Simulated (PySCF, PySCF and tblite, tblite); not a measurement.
# C₃H₇N: a path driven as rotation about a bond, and NMR exchange, part 2 of 2

PySCF and tblite. Atoms count from 0. The steps go on from the part before.

## (8) Shieldings, saddle of leg 1: PBE0/pcSseg-2

Job settings and geometry (Å):

```
{"job": {"kind": "nmr", "xc": "PBE0", "basis": "pcSseg-2", "pop": false}, "charge": 0, "multiplicity": 1}
C     -1.723601     0.170064    -0.490623
C     -0.630389    -0.507055     0.303947
N      0.570326    -0.212801     0.289510
C      1.911280     0.127067     0.244543
H     -2.481468     0.594517     0.189652
H     -2.248609    -0.566230    -1.122502
H     -1.314196     0.970003    -1.123112
H     -1.023849    -1.341658     0.947642
H      2.090671     0.937998     0.972576
H      2.603971    -0.696220     0.525997
H      2.245865     0.524315    -0.737629
```

The log of the run:

```text
coarse grid: 8664 points
cycle   1  E = -173.0315525321  dE =  3.321e-01  |g| = 3.757e-01  |ddm| = 2.143e+00
cycle   2  E = -172.9972725079  dE =  3.428e-02  |g| = 5.484e-01  |ddm| = 1.067e+00
cycle   3  E = -173.0637537508  dE = -6.648e-02  |g| = 1.091e-01  |ddm| = 7.554e-01
cycle   4  E = -173.0662320038  dE = -2.478e-03  |g| = 2.957e-02  |ddm| = 7.466e-02
cycle   5  E = -173.0664363572  dE = -2.044e-04  |g| = 4.511e-03  |ddm| = 2.094e-02
cycle   6  E = -173.0664403935  dE = -4.036e-06  |g| = 1.898e-03  |ddm| = 6.315e-03
final grid: 82224 points
cycle   7  E = -173.0700427545  dE = -6.040e-05  |g| = 6.022e-03  |ddm| = 2.987e-02
cycle   8  E = -173.0700402786  dE =  2.476e-06  |g| = 6.796e-03  |ddm| = 1.362e-02
cycle   9  E = -173.0700522453  dE = -1.197e-05  |g| = 5.042e-04  |ddm| = 7.602e-03
cycle  10  E = -173.0700522760  dE = -3.074e-08  |g| = 3.425e-04  |ddm| = 5.975e-04
cycle  11  E = -173.0700522974  dE = -2.144e-08  |g| = 1.040e-04  |ddm| = 2.456e-04
cycle  12  E = -173.0700522999  dE = -2.491e-09  |g| = 1.969e-05  |ddm| = 7.758e-05
cycle  13  E = -173.0700523000  dE = -9.476e-11  |g| = 2.931e-06  |ddm| = 1.793e-05
converged SCF energy = -173.0700523000

GIAO shielding tensors (ppm)
atom      isotropic    diamagn.    paramagn.     s11        s22        s33       span
  0 C      150.553     243.956     -93.403    128.488    134.321    188.850     60.362
  1 C       38.136     252.456    -214.320    -31.297     23.991    121.714    153.011
  2 N     -157.228     340.989    -498.216   -724.334   -100.807    353.457   1077.791
  3 C      147.956     237.109     -89.152    130.776    140.910    172.183     41.407
  4 H       29.292      29.254       0.039     27.563     27.797     32.516      4.953
  5 H       29.294      29.166       0.128     27.551     27.779     32.552      5.002
  6 H       29.892      30.576      -0.684     27.379     28.788     33.509      6.130
  7 H       22.158      29.419      -7.261     18.737     20.849     26.887      8.150
  8 H       26.301      27.766      -1.465     23.973     25.373     29.556      5.584
  9 H       26.223      26.842      -0.620     21.885     25.465     31.318      9.433
 10 H       26.116      28.399      -2.283     21.550     26.080     30.717      9.167
```

Run time: 15 s. Hardware: 1 thread of Intel Xeon 6975P-C, shared host; peak memory 0.9 GiB.

This run: HOMO -5.42 eV, LUMO 0.18 eV; dipole 0.39 D.

Orbitals, density, ELF and potential are computed afterwards from the orbital file.

Frontier orbitals at PBE0/pcSseg-2, with the share of their density that lies nearest to each atom:

```
orbital  energy (eV)                                   lies on
   HOMO        -5.42  N2 59 %; H7 11 %; H9, H10 about 7 % each
   LUMO         0.18   C1 34 %; N2 29 %; H7, H8 about 9 % each
```

ELF in a plane through or near 6 of the atoms.

Ten even steps from ' ' (0.00) to '@' (1.00):
```
                                                        
                                                        
                                                        
                            ..++****::                  
                            ==@@@@@@##::                
          ..::..      ..    **@@@@@@%%..                
        --**%%**::  ::++--..++@@@@@@++                  
      ..##@@@@@@**..++%%%%++==**%%**..                  
      ..**%%@@@@%%==##%%++%%==%%==**------::            
        --++##%%--..%%++######--%%@@==++**==..          
          ..----..::##%%%%%%++--##++##::**==..          
            ::**##**====##**::..**##::==++--..          
            ==%%@@%%::..::..  ::@@@@@@##--..            
          ..++%%@@%%::        **@@@@@@%%==              
            --**##**..        **@@@@@@%%==              
                ..            ..++##**::                
                                                        
                                                        
                                                        
                                                        
```
The map spans 10.5 Å across and 8.6 Å up, centred on the molecule. Atoms in the plane (x, y in Å): C0 (1.8, -0.3), C1 (0.6, 0.6), N2 (-0.6, 0.3), C3 (-1.9, -0.1), H6 (1.5, -1.4), H7 (0.9, 1.7).

log10 of the density (e/Å³) in the same plane.

Ten even steps from ' ' (-4.0) to '@' (2.0):
```
                                                        
                              ......                    
                          ....::::::....                
                        ..::::------::::..              
          ............::::----======--::::..            
      ..::::--------------==++****++==--::....          
    ..::----============++++++**##**++----::....        
    ..::--==++++++++++********##****++====--::::..      
    ..::==++**********########@@##**++++++==----..      
    ..::====****########@@########********++==--::..    
    ..::--==++**##%%**####********##@@##**++==--::..    
      ..--==++**********++++++++****##****++==--::..    
      ..::--==++****++========++********++==--::..      
      ..::--==++++++==--------==++****++==--::::..      
        ..::--======--::::::----==++++==----::..        
          ..::::::::::........::--------::....          
            ........          ..::::::......            
                                  ....                  
                                                        
                                                        
```
The map spans 10.5 Å across and 8.6 Å up, centred on the molecule. Atoms in the plane (x, y in Å): C0 (1.8, -0.3), C1 (0.6, 0.6), N2 (-0.6, 0.3), C3 (-1.9, -0.1), H6 (1.5, -1.4), H7 (0.9, 1.7).

On the surface of density 0.002 e/bohr³ the electrostatic potential runs from -0.76 V near N2 to 0.79 V near H8.

## (9) Shieldings, end: PBE0/pcSseg-2

Job settings and geometry (Å):

```
{"job": {"kind": "nmr", "xc": "PBE0", "basis": "pcSseg-2", "pop": false}, "charge": 0, "multiplicity": 1}
C     -1.809104     0.150783    -0.405657
C     -0.437633    -0.195905     0.065215
N      0.582591     0.482633    -0.246494
C      1.861574     0.071346     0.254656
H     -2.480258     0.329418     0.450606
H     -2.244795    -0.683026    -0.980515
H     -1.775286     1.049327    -1.035751
H     -0.352142    -1.095989     0.715594
H      2.311446     0.892450     0.836857
H      1.830418    -0.836509     0.891856
H      2.545763    -0.116598    -0.589229
```

The log of the run:

```text
coarse grid: 8664 points
cycle   1  E = -173.0778394915  dE =  2.445e-01  |g| = 3.602e-01  |ddm| = 2.059e+00
cycle   2  E = -173.0449015919  dE =  3.294e-02  |g| = 5.323e-01  |ddm| = 8.521e-01
cycle   3  E = -173.1092564487  dE = -6.435e-02  |g| = 1.130e-01  |ddm| = 5.521e-01
cycle   4  E = -173.1118669277  dE = -2.610e-03  |g| = 2.981e-02  |ddm| = 7.215e-02
cycle   5  E = -173.1120687104  dE = -2.018e-04  |g| = 3.703e-03  |ddm| = 2.141e-02
cycle   6  E = -173.1120711626  dE = -2.452e-06  |g| = 1.801e-03  |ddm| = 3.376e-03
final grid: 82224 points
cycle   7  E = -173.1153028896  dE = -6.444e-05  |g| = 6.430e-03  |ddm| = 3.829e-02
cycle   8  E = -173.1153004001  dE =  2.489e-06  |g| = 7.167e-03  |ddm| = 1.121e-02
cycle   9  E = -173.1153133949  dE = -1.299e-05  |g| = 8.177e-04  |ddm| = 6.395e-03
cycle  10  E = -173.1153135041  dE = -1.092e-07  |g| = 4.098e-04  |ddm| = 7.691e-04
cycle  11  E = -173.1153135377  dE = -3.367e-08  |g| = 9.245e-05  |ddm| = 2.464e-04
cycle  12  E = -173.1153135397  dE = -1.981e-09  |g| = 1.731e-05  |ddm| = 6.285e-05
cycle  13  E = -173.1153135398  dE = -6.992e-11  |g| = 1.475e-06  |ddm| = 1.101e-05
converged SCF energy = -173.1153135398

GIAO shielding tensors (ppm)
atom      isotropic    diamagn.    paramagn.     s11        s22        s33       span
  0 C      158.429     241.406     -82.977    141.609    147.068    186.611     45.002
  1 C       13.501     255.341    -241.840    -89.056     28.778    100.781    189.837
  2 N     -110.783     323.553    -434.336   -445.698   -125.738    239.087    684.784
  3 C      131.916     240.602    -108.686    100.249    117.061    178.439     78.190
  4 H       29.421      28.794       0.627     26.795     27.434     34.032      7.238
  5 H       29.421      28.792       0.629     26.795     27.435     34.033      7.238
  6 H       29.116      29.083       0.033     26.103     27.964     33.281      7.177
  7 H       23.294      32.452      -9.158     22.276     23.348     24.259      1.982
  8 H       27.645      28.667      -1.022     25.066     26.411     31.459      6.393
  9 H       28.372      30.119      -1.747     26.652     26.960     31.502      4.850
 10 H       27.646      28.665      -1.020     25.068     26.409     31.460      6.393
```

Run time: 13 s. Hardware: 1 thread of Intel Xeon 6975P-C, shared host; peak memory 0.9 GiB.

Key values: HOMO -7.20 eV, LUMO 0.03 eV; dipole 1.47 D.

## (10) Kinetics and line shapes

Job settings and geometry (Å):

```
{"job": {"smiles": "CC=NC", "charge": 0, "mult": 1, "motion": "rotation", "what": "imine", "atoms": [1, 2], "drives": [{"terms": [["t", [0, 1, 2, 3], 0.5], ["t", [7, 1, 2, 3], 0.5]], "by": 180, "n": 12}], "study": "path", "level": {"kind": "nmr", "xc": "PBE0", "basis": "pcSseg-2"}, "fields": [200, 300, 900], "first": 2, "seed": 449, "refine": {"xc": "PBE0", "basis": "def2-SVP"}, "kind": "path"}, "charge": 0, "multiplicity": 1}
C     -1.412509     0.304656    -0.271210
C     -0.537245    -0.838214     0.151825
N      0.700615    -0.908208     0.336854
C      1.614436     0.178720     0.169577
H     -2.163756     0.479537     0.497708
H     -1.932244     0.032478    -1.188853
H     -0.857418     1.223014    -0.438300
H     -1.076677    -1.766593     0.326954
H      1.175711     1.131736    -0.145180
H      2.130761     0.320116     1.120300
H      2.359193    -0.130915    -0.565198
```

The log of the run:

```text
stationary points (kcal/mol above the start)
  n  kind          group   xTB      DFT    lowest mode
  0  minimum      Cs       0.00     0.00      54.4
  1  saddle       C1      20.39    25.01    -440.9
  2  minimum      Cs      -1.92    -3.48     151.5

GFN2-xTB energies: T/K, barrier G, reaction G (kcal/mol), k forward, k back (1/s)
 150.00    18.92    -1.76   1.68e-15   4.63e-18
 200.00    18.93    -1.70   1.71e-08   2.35e-10
 250.00    18.94    -1.67   0.000291   1.01e-05
 298.15    18.94    -1.65      0.163       0.01
 350.00    18.94    -1.65       21.7       2.03
 400.00    18.95    -1.66        743       92.4
 500.00    18.96    -1.70   1.07e+05   1.94e+04

PBE0-D3(BJ)/def2-SVP energies: T/K, barrier G, reaction G (kcal/mol), k forward, k back (1/s)
 150.00    21.64    -3.21   1.85e-19   3.89e-24
 200.00    21.65    -3.16   1.84e-11   6.53e-15
 250.00    21.65    -3.12   1.23e-06   2.28e-09
 298.15    21.65    -3.11    0.00166   8.78e-06
 350.00    21.66    -3.10      0.437    0.00505
 400.00    21.66    -3.11       24.4      0.487
 500.00    21.68    -3.15   6.96e+03        293

PBE0/pcSseg-2 + D3(BJ) energies: T/K, barrier G, reaction G (kcal/mol), k forward, k back (1/s)
 150.00    23.54    -3.32   3.13e-22    4.6e-27
 200.00    23.55    -3.26   1.53e-13   4.17e-17
 250.00    23.56    -3.23   2.67e-08      4e-11
 298.15    23.56    -3.21   6.71e-05   2.96e-07
 350.00    23.56    -3.21     0.0284   0.000281
 400.00    23.56    -3.22       2.22     0.0389
 500.00    23.58    -3.26   1.03e+03       38.7
```

Barriers by level (kcal/mol; entropies in cal/(mol K)). Zero-point and thermal terms come from xTB in every row. ΔG‡ leaves symmetry out; the rate counts equivalent paths (a factor of 2); effective ΔG‡, where given, is the barrier that would give that rate by Eyring's equation alone:

```
                 level    ΔE‡  with zero-point    ΔH‡   ΔS‡  ΔG‡ (298 K)  ΔE of reaction  k at 298 K (1/s)  effective ΔG‡
              GFN2-xTB  20.39            18.83  18.72  -0.7        18.94           -1.92              0.16          18.53
  PBE0-D3(BJ)/def2-SVP  23.11            21.55  21.43  -0.7        21.65           -3.37            0.0017          21.24
PBE0/pcSseg-2 + D3(BJ)  25.01            23.45  23.33  -0.7        23.56           -3.48           6.7e-05          23.15
```

Sites that the driver pairs across this motion, and where their lines would merge (no couplings; faster rotations or exchange between molecules can average them sooner):

```
nucleus                        sites: shielding (ppm)  proton frequency (MHz)  spread (Hz)  coalescence (K)  lines at 298 K
    ¹³C                    C3: 144.1; C3 (end): 131.9                     900         2761        not given               –
    ¹³C                    C0: 169.2; C0 (end): 158.4                     900         2437        not given               –
    ¹⁵N                  N2: -114.3; N2 (end): -110.8                     900          324        not given               –
    ¹³C                      C1: 14.4; C1 (end): 13.5                     900          208        not given               –
     ¹H    H4, H5, H6: 29.44; H4, H5, H6 (end): 29.32                     900          110        not given               –
     ¹H  H8, H9, H10: 27.83; H8, H9, H10 (end): 27.89                     900           50        not given               –
```

A dash: the driver gave no coalescence for this row (it judged the minor form too scarce).

Rows that set an atom against itself at the end compare its shielding in the two forms.

## (11) Results

The summary covers parts 1 to 2.

| quantity | value |
| --- | --- |
| barrier (PBE0/pcSseg-2 + D3(BJ)) | ΔE‡ 25.0, ΔG‡(298 K) 23.6 kcal/mol |
| barrier (GFN2-xTB) | ΔE‡ 20.4 kcal/mol |
| rate at 298 K | 6.7e-05 s⁻¹ |
| end of the path | -3.5 kcal/mol from the start |
| stages that failed or stayed incomplete | 1 |

In words: The saddle has a nearly straight angle, C1–N2–C3 (179°), which it lacks at the start: the motion passes through an in-plane inversion or a T-shaped form rather than a plain rotation or pyramidal inversion. The barrier is 25.0 kcal/mol at the DFT level (xTB: 20.4); with thermal terms and the count of paths the DFT value gives a rate of 6.7e-05 s⁻¹ at 298 K. An error of 1.4 kcal/mol changes that rate tenfold.
